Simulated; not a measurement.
Basis-set extrapolation for `CNC(F)(F)F` (PBE0-D4/def2-TZVP geometry, frozen core). Multiplicity 1, RHF reference.

```csv
,def2-TZVPP,def2-QZVPP
HF,-431.033374,-431.052276
MP2 correlation,-1.284834,-1.394237
CCSD(T) correlation,-1.349866,not run
```

Energies in hartree. Use E(X) = E(∞) + A·exp(−7.88·√X) for Hartree–Fock and E(X) = E(∞) + B·X^(−2.97) for correlation, with X = 3 and 4, and add CCSD(T) minus MP2 of the smaller set to the MP2 limit.

Task: What is the CCSD(T) energy at the basis-set limit?

Result: HF limit: -431.052276 + (-0.018902) × 0.13774 = -431.05488. MP2 limit: -1.394237 + (-0.109403) × 0.74074 = -1.47528. Higher-order term: -1.349866 − (-1.284834) = -0.06503. Total: -432.59519 hartree, 556.5 kJ/mol below CCSD(T)/def2-TZVPP.

Wall-clock time of a run on this molecule: PBE0-D4/def2-TZVP vibrational analysis, 2.9 min. It ran on 4 threads of Intel Xeon Platinum 8259CL. Shared host; development build.
